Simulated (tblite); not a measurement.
A geometry optimisation, step by step.

Compound: C₄H₈N (doublet state).
SMILES with atom numbers: `[CH3:1][CH2:2][CH2:3][CH:4]=[N:5]` (hydrogens: H6, H7, H8 on C1; H9, H10 on C2; H11, H12 on C3; H13 on C4)
Bond orders are those of one Lewis drawing.

Computed with GFN2-xTB (tblite), gas phase: L-BFGS steps from a force-field or distance-geometry start until the largest atomic force falls under 0.01 eV/Å. 13 of its 67 geometries are shown.

Step 0: E = -419.2155 eV, largest atomic force 9.082 eV/Å
```
atom  x, y, z in Å  |  force x, y, z in eV/Å
C1     -1.302    0.475    0.911   -0.668   0.515  -0.046
C2     -0.661   -0.599    0.054    0.095  -0.459   0.561
C3      0.869   -0.641    0.226   -0.011   0.537  -0.594
C4      1.497    0.553   -0.447    4.346   5.105   5.424
N5      2.256    1.511    0.352   -4.685  -5.845  -5.135
H6     -2.404    0.435    0.799    0.565   0.035   0.062
H7     -1.071    0.347    1.968    0.050  -0.056  -0.119
H8     -0.976    1.482    0.612   -0.023  -0.351   0.070
H9     -0.921   -0.452   -0.987   -0.012   0.054  -0.273
H10    -1.069   -1.577    0.366    0.183   0.250  -0.130
H11     1.141   -0.683    1.277   -0.009   0.108   0.051
H12     1.250   -1.535   -0.271    0.083  -0.056  -0.065
H13     1.386    0.684   -1.514    0.086   0.162   0.193
```

Step 6: E = -420.6720 eV, largest atomic force 0.108 eV/Å
```
atom  x, y, z in Å  |  force x, y, z in eV/Å
C1     -1.312    0.485    0.910   -0.006   0.017   0.005
C2     -0.656   -0.596    0.061   -0.002   0.002  -0.017
C3      0.862   -0.634    0.219   -0.013  -0.033   0.048
C4      1.534    0.592   -0.370   -0.011   0.064  -0.037
N5      2.179    1.420    0.248    0.039   0.055  -0.001
H6     -2.394    0.440    0.800    0.012   0.029  -0.002
H7     -1.069    0.345    1.961    0.010  -0.003  -0.012
H8     -0.973    1.473    0.611    0.024   0.010  -0.008
H9     -0.917   -0.450   -0.989    0.010   0.022  -0.033
H10    -1.051   -1.569    0.363    0.005  -0.059   0.015
H11     1.135   -0.678    1.273   -0.040  -0.042   0.066
H12     1.264   -1.515   -0.284    0.044   0.007  -0.067
H13     1.393    0.686   -1.458   -0.071  -0.068   0.045
```

Step 11: E = -420.6773 eV, largest atomic force 0.053 eV/Å
```
atom  x, y, z in Å  |  force x, y, z in eV/Å
C1     -1.309    0.486    0.907    0.010  -0.008  -0.001
C2     -0.656   -0.600    0.059    0.017   0.020   0.004
C3      0.864   -0.635    0.228   -0.041  -0.012   0.017
C4      1.528    0.600   -0.359   -0.003  -0.024   0.025
N5      2.185    1.433    0.237   -0.012   0.012  -0.007
H6     -2.391    0.452    0.799    0.018   0.004  -0.015
H7     -1.065    0.345    1.957    0.004   0.002  -0.001
H8     -0.963    1.474    0.608    0.025  -0.026  -0.009
H9     -0.911   -0.446   -0.993    0.013  -0.033   0.020
H10    -1.046   -1.576    0.362   -0.009   0.037  -0.032
H11     1.119   -0.696    1.287    0.021  -0.023  -0.040
H12     1.277   -1.500   -0.299   -0.004   0.016   0.050
H13     1.364    0.665   -1.445   -0.038   0.034  -0.010
```

Step 16: E = -420.6789 eV, largest atomic force 0.064 eV/Å
```
atom  x, y, z in Å  |  force x, y, z in eV/Å
C1     -1.304    0.487    0.906    0.013   0.000  -0.020
C2     -0.655   -0.600    0.059    0.012  -0.045  -0.004
C3      0.861   -0.637    0.233    0.062   0.007  -0.016
C4      1.522    0.600   -0.354   -0.024   0.009  -0.004
N5      2.182    1.439    0.232   -0.014  -0.023   0.005
H6     -2.385    0.457    0.793   -0.008   0.017  -0.001
H7     -1.062    0.345    1.956   -0.005   0.003  -0.008
H8     -0.950    1.469    0.604    0.012   0.021   0.006
H9     -0.905   -0.451   -0.994    0.005   0.026  -0.011
H10    -1.051   -1.573    0.355   -0.022  -0.033   0.026
H11     1.122   -0.708    1.289   -0.001   0.027   0.024
H12     1.281   -1.497   -0.293   -0.008  -0.033  -0.015
H13     1.342    0.670   -1.438   -0.021   0.024   0.017
```

Step 22: E = -420.6810 eV, largest atomic force 0.034 eV/Å
```
atom  x, y, z in Å  |  force x, y, z in eV/Å
C1     -1.294    0.487    0.897   -0.009   0.014   0.020
C2     -0.650   -0.610    0.058   -0.021   0.020   0.004
C3      0.866   -0.646    0.238   -0.018   0.002  -0.006
C4      1.506    0.602   -0.348    0.006   0.003  -0.018
N5      2.173    1.440    0.231    0.006  -0.019   0.028
H6     -2.375    0.473    0.781    0.002   0.005  -0.022
H7     -1.061    0.346    1.950    0.004  -0.009   0.017
H8     -0.925    1.467    0.600    0.008  -0.005  -0.012
H9     -0.892   -0.453   -0.996   -0.004  -0.023  -0.008
H10    -1.061   -1.579    0.353    0.031   0.002   0.009
H11     1.127   -0.710    1.295   -0.004   0.003  -0.005
H12     1.287   -1.507   -0.287    0.016   0.007  -0.006
H13     1.295    0.691   -1.425   -0.017  -0.001  -0.001
```

Step 28: E = -420.6819 eV, largest atomic force 0.032 eV/Å
```
atom  x, y, z in Å  |  force x, y, z in eV/Å
C1     -1.290    0.489    0.895    0.002  -0.008  -0.015
C2     -0.649   -0.612    0.059   -0.005  -0.002   0.004
C3      0.867   -0.647    0.236   -0.023  -0.009   0.006
C4      1.499    0.603   -0.348    0.007   0.004   0.009
N5      2.172    1.430    0.239    0.022   0.010  -0.010
H6     -2.371    0.484    0.770    0.015   0.002   0.004
H7     -1.062    0.345    1.950   -0.017   0.007  -0.026
H8     -0.912    1.465    0.596    0.001  -0.011   0.012
H9     -0.891   -0.462   -0.997   -0.015  -0.016   0.017
H10    -1.056   -1.581    0.359   -0.001   0.002   0.008
H11     1.126   -0.709    1.294    0.005  -0.006  -0.006
H12     1.292   -1.506   -0.288    0.000   0.008  -0.005
H13     1.271    0.702   -1.421    0.009   0.019   0.002
```

Step 33: E = -420.6829 eV, largest atomic force 0.047 eV/Å
```
atom  x, y, z in Å  |  force x, y, z in eV/Å
C1     -1.286    0.490    0.887   -0.013   0.007   0.021
C2     -0.651   -0.620    0.060    0.006  -0.018   0.011
C3      0.864   -0.647    0.235    0.038   0.014  -0.021
C4      1.493    0.610   -0.343    0.019   0.000   0.009
N5      2.188    1.419    0.244    0.010   0.006  -0.015
H6     -2.365    0.498    0.755   -0.037   0.011  -0.026
H7     -1.074    0.346    1.943    0.012  -0.016   0.041
H8     -0.891    1.460    0.595   -0.006   0.010  -0.028
H9     -0.905   -0.486   -0.994    0.019  -0.001  -0.003
H10    -1.050   -1.587    0.377   -0.027  -0.013   0.017
H11     1.127   -0.714    1.292   -0.010   0.000  -0.011
H12     1.298   -1.499   -0.294   -0.011  -0.008  -0.015
H13     1.246    0.728   -1.410    0.000   0.008   0.019
```

Step 38: E = -420.6837 eV, largest atomic force 0.022 eV/Å
```
atom  x, y, z in Å  |  force x, y, z in eV/Å
C1     -1.286    0.491    0.884   -0.002   0.000  -0.003
C2     -0.652   -0.627    0.065   -0.008   0.014   0.005
C3      0.865   -0.646    0.232   -0.015  -0.008   0.009
C4      1.492    0.615   -0.338    0.001   0.002  -0.005
N5      2.204    1.413    0.243    0.008  -0.006   0.002
H6     -2.364    0.511    0.739    0.014  -0.009   0.003
H7     -1.081    0.346    1.943   -0.014   0.010  -0.013
H8     -0.879    1.456    0.590   -0.013  -0.008   0.000
H9     -0.909   -0.505   -0.991    0.014   0.003   0.005
H10    -1.050   -1.591    0.393    0.012   0.010   0.001
H11     1.128   -0.718    1.288    0.018  -0.010   0.005
H12     1.300   -1.495   -0.302   -0.004   0.001  -0.009
H13     1.229    0.750   -1.398   -0.009   0.001  -0.001
```

Step 44: E = -420.6843 eV, largest atomic force 0.024 eV/Å
```
atom  x, y, z in Å  |  force x, y, z in eV/Å
C1     -1.288    0.493    0.879   -0.001  -0.001  -0.001
C2     -0.651   -0.630    0.071    0.022  -0.009  -0.005
C3      0.866   -0.647    0.233    0.022   0.000  -0.007
C4      1.491    0.618   -0.334   -0.005  -0.004   0.014
N5      2.223    1.401    0.243    0.008  -0.005  -0.001
H6     -2.364    0.515    0.725   -0.022  -0.005  -0.008
H7     -1.097    0.352    1.940    0.010   0.012   0.013
H8     -0.875    1.455    0.583   -0.007   0.019   0.005
H9     -0.904   -0.517   -0.986   -0.018   0.002   0.001
H10    -1.046   -1.591    0.409   -0.004  -0.002  -0.009
H11     1.141   -0.729    1.285   -0.003   0.001  -0.010
H12     1.296   -1.490   -0.315    0.006  -0.006   0.007
H13     1.204    0.771   -1.386   -0.007  -0.002   0.002
```

Step 50: E = -420.6846 eV, largest atomic force 0.012 eV/Å
```
atom  x, y, z in Å  |  force x, y, z in eV/Å
C1     -1.291    0.494    0.878    0.004   0.000   0.000
C2     -0.649   -0.629    0.073   -0.004  -0.003  -0.003
C3      0.869   -0.649    0.232   -0.002   0.004   0.001
C4      1.492    0.618   -0.331    0.006  -0.002  -0.004
N5      2.233    1.395    0.242    0.002  -0.005  -0.002
H6     -2.366    0.511    0.719    0.005  -0.006   0.008
H7     -1.101    0.359    1.940    0.001  -0.004   0.000
H8     -0.882    1.458    0.582   -0.003   0.002  -0.011
H9     -0.906   -0.519   -0.983    0.001   0.006  -0.006
H10    -1.043   -1.591    0.411   -0.003  -0.003   0.005
H11     1.147   -0.734    1.283   -0.007   0.000   0.003
H12     1.297   -1.490   -0.319    0.000   0.005   0.005
H13     1.195    0.777   -1.380   -0.003   0.007   0.003
```

Step 55: E = -420.6848 eV, largest atomic force 0.019 eV/Å
```
atom  x, y, z in Å  |  force x, y, z in eV/Å
C1     -1.290    0.495    0.876   -0.011   0.000  -0.003
C2     -0.648   -0.631    0.073   -0.001   0.007   0.005
C3      0.870   -0.649    0.232   -0.004  -0.001   0.001
C4      1.493    0.617   -0.330   -0.009   0.012   0.006
N5      2.243    1.388    0.240    0.010  -0.007   0.001
H6     -2.365    0.508    0.717   -0.013  -0.001   0.007
H7     -1.101    0.363    1.939    0.015   0.003  -0.012
H8     -0.885    1.460    0.576    0.005  -0.010   0.002
H9     -0.907   -0.520   -0.984    0.008  -0.009   0.008
H10    -1.043   -1.591    0.415    0.003   0.005  -0.011
H11     1.146   -0.737    1.284   -0.002   0.009   0.001
H12     1.299   -1.489   -0.319   -0.002  -0.007  -0.003
H13     1.183    0.787   -1.373    0.001  -0.001  -0.001
```

Step 60: E = -420.6852 eV, largest atomic force 0.023 eV/Å
```
atom  x, y, z in Å  |  force x, y, z in eV/Å
C1     -1.294    0.495    0.873    0.007  -0.007   0.000
C2     -0.648   -0.629    0.072    0.000  -0.016  -0.012
C3      0.869   -0.648    0.233    0.002   0.009   0.004
C4      1.495    0.619   -0.326    0.014  -0.008   0.002
N5      2.270    1.370    0.236   -0.007  -0.006  -0.002
H6     -2.371    0.493    0.726   -0.001   0.017   0.005
H7     -1.090    0.371    1.934    0.004   0.006   0.012
H8     -0.899    1.460    0.562   -0.013   0.009   0.000
H9     -0.905   -0.520   -0.984   -0.002  -0.007  -0.022
H10    -1.043   -1.589    0.414   -0.004  -0.019  -0.004
H11     1.141   -0.736    1.286    0.015   0.007   0.000
H12     1.301   -1.488   -0.316   -0.014   0.016   0.005
H13     1.170    0.804   -1.363   -0.003  -0.001   0.012
```

Step 66: E = -420.6855 eV, largest atomic force 0.006 eV/Å
```
atom  x, y, z in Å  |  force x, y, z in eV/Å
C1     -1.296    0.494    0.868   -0.001   0.002   0.000
C2     -0.649   -0.632    0.071   -0.004   0.002   0.002
C3      0.868   -0.646    0.236   -0.001  -0.001   0.000
C4      1.497    0.620   -0.321    0.002   0.003  -0.002
N5      2.299    1.350    0.232   -0.002   0.000   0.000
H6     -2.374    0.486    0.732    0.001   0.003   0.005
H7     -1.081    0.382    1.928   -0.002  -0.002  -0.002
H8     -0.912    1.460    0.546   -0.001   0.000  -0.004
H9     -0.903   -0.527   -0.987    0.001  -0.002   0.003
H10    -1.043   -1.592    0.414    0.002  -0.001  -0.004
H11     1.141   -0.736    1.288    0.002  -0.001   0.001
H12     1.301   -1.485   -0.315    0.002  -0.003  -0.001
H13     1.147    0.825   -1.345    0.001   0.000   0.003
```

Problem. Summarise the path.

Solution. The energy falls by 1.4700 eV from step 0 to step 66; nine tenths of that is first reached at step 1. It falls at every step. The largest force goes from 9.082 to 0.006 eV/Å. Among the bonds C4=N5 changes most, from 1.460 to 1.217 Å; the atoms move by 0.127 Å rms after alignment.

The cost below is that of the whole relaxation. Hardware: one thread of an Arm Neoverse N1, shared host with 64 logical CPUs at a one-minute load of 58. Cost: 0.37 s.
